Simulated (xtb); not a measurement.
Job for xtb: GFN2-xTB on CH2O (SMILES C=O), a point of a bond scan (R = 1.938 Å).

```
$ xtb mol.xyz --gfn 2 --sp --chrg 0 --uhf 0
4

C     -0.51670579     0.09829943     0.00047919
O      0.66103162    -0.12575634    -0.00061304
H     -1.83401598    -1.32338349     0.00091200
H     -0.91856377     1.13034498     0.00130264
```

Task: Predict the final total energy.

Result: -7.0799 hartree.
